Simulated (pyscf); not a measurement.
HO–P(OH)–SiH₃ + hydrogen (H₂) → HO–PH–OH + silane (SiH₄), a four-centre exchange (singlet surface; P–Si, H–H broken, H–P, H–Si formed). Single points on ωB97X-D3(BJ)/def2-SVP structures (PySCF, gas phase). Energies in eV from the separated reactants.

Small-basis levels: PySCF, no dispersion term, spherical d functions. AM1 to PM7: differences of heats of formation from MOPAC, which are fitted to 298 K values and so differ in kind from electronic energies by zero-point and thermal terms. GFN2-xTB: tblite. Cost: rough CPU time at the saddle relative to B3LYP/6-31G*, from one job on a shared machine.

```
level                   barrier  reaction energy        cost
----------------------  -------  ---------------  ----------
MP2/6-31G*                 2.55            -0.16        0.10
SVWN5/6-31G*               1.24            -0.10           1
BP86/6-31G*                1.82            -0.18           2
PBE/6-31G*                 1.73            -0.15           2
B3LYP/3-21G                2.77            -0.10         0.7
M06-2X/6-31G*              2.13            -0.20           2
B3LYP/6-311+G**            2.05            -0.33           2
PBE/def2-SVP               1.50            -0.20           2
B3LYP/def2-SVP             1.90            -0.36           1
GFN2-xTB                   1.30            -0.69           –
AM1                        2.33            -0.57           –
PM6                        3.96            +5.36           –
ωB97M-D3(BJ)/def2-TZVP     1.77            -0.29           –
```

Against the last row the barrier runs from -0.54 (SVWN5/6-31G*) to +2.19 eV (PM6). At PM6 this geometry lies under one side, so the entry may be no barrier of that level: it is a single point on another level's saddle. ωB97M-D3(BJ)/def2-TZVP has limits of its own. HO–P(OH)–SiH₃ lies 1.77 eV over its isomer HO–SiH₂–O–PH₂ (electronic energy, ωB97M-D3(BJ)/def2-TZVP). This is the saddle that the search found; another between the same sides may lie lower.
